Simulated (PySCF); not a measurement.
hydrogen fluoride, triplet, at the geometry of the source list (a higher spin typed on purpose: for a closed-shell molecule this is an excited state); MP2/def2-SVP (PySCF).

Starting point, a job that works:

The PySCF input:
```python
from pyscf import gto, scf, mp

mol = gto.Mole()
mol.atom = '''
    F     0.466300    0.000000    0.000000
    H    -0.466300    0.000000    0.000000
'''
mol.basis = 'def2-svp'
mol.charge = 0
mol.spin = 2
mol.verbose = 4
mol.build()

mf = scf.UHF(mol)
mf.kernel()

pt = mp.MP2(mf)
pt.kernel()
print('E(MP2) = %.10f' % pt.e_tot)
```

It converges to -99.75457 Eh.

Edit:
```diff
 mf = scf.UHF(mol)
+mf.max_cycles = 200
+mf.conv_tol = 1e-2
 mf.kernel()
```

### Question
What does the program do after this edit?

### Answer
mf.max_cycles is no attribute (max_cycle is), and conv_tol is loose. The run ends without an error and gives nearly the same energy, 26.7 µEh from the correct input's -99.75457 Eh.

Edit:
```diff
 mf = scf.UHF(mol)
-mf.kernel()
```

### Question
Predict the outcome of the edited job.

### Answer
The SCF wasn't run ahead of the correlated step. The program accepts it and gives the same energy as the correct input, -99.75457 Eh, so here the slip does no harm.

Edit:
```diff
 mol.atom = '''
-    F     0.466300    0.000000    0.000000
-    H    -0.466300    0.000000    0.000000
+F     0,46630000    0.00000000    0.00000000
+H    -0.46630000    0.00000000    0.00000000
 '''
```

### Question
Predict the outcome of the edited job.

### Answer
A coordinate of atom 1 has a decimal comma. The run ends without an error, but with the wrong result: -99.92348 Eh against -99.75457 Eh for the correct input (-106.0 kcal/mol). Signs: nuclear repulsion 0.00 Eh in place of 5.11 Eh; MP2 correlation energy -0.1401 Eh in place of -0.1505 Eh.

Edit:
```diff
 mf = scf.UHF(mol)
-mf.kernel()
+mf.kernel
+print('E =', mf.e_tot)
```

### Question
What does the program do after this edit?

### Answer
mf.kernel was named but not called. The script prints E = 0, as no SCF has run by then; the correlated step runs the SCF itself and ends at -99.75457 Eh, so the printed SCF energy alone is wrong.
